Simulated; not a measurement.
According to the unnamed program at the PBEsol level (PAW), SiO₂ in the orthorhombic phase (Pbcn; Si on 4c, O on 8d) relaxes to a = 4.082 Å, b = 5.041 Å, c = 4.496 Å. Si has 6 nearest neighbours from 1.77 Å (octahedral); O has 3 nearest neighbours from 1.77 Å (trigonal planar). Against the elements it lies at -2.69 eV/atom, with no fitted shifts.

The Kohn–Sham gap is 5.63 eV (smallest direct gap 5.63 eV). The screened hybrid HSE06 puts the gap at 7.71 eV. The electron mass is 0.39, 0.42, 0.42 mₑ (principal values).

An equation-of-state fit gives a bulk modulus of 307 GPa. The elastic constants imply a Debye temperature near 1190 K. Born charges are Si +3.95, O -1.97 e.

Measured, for comparison: V (Å³/atom) 7.57 [room temperature; 300 K; as given in Stixrude, Lithgow-Bertelloni (2024), HeFESTo parameters 010123, as shipped in burnman 2.1.0] against 7.71. The calculation is for a static lattice.

The workflow started from a Materials Project entry (that database holds measured and hypothetical structures alike); the Crystallography Open Database copy checked does not list it. It is not the phase usual at ambient conditions (space group No. 92, 152, 154). Symmetry was held in the PBEsol relaxation; whether a distortion lowers the energy is not shown. The references are the lowest solids computed at this level, not always the standard phases (solids in place of the gases).

Potentials: the later of the program's two PAW sets.
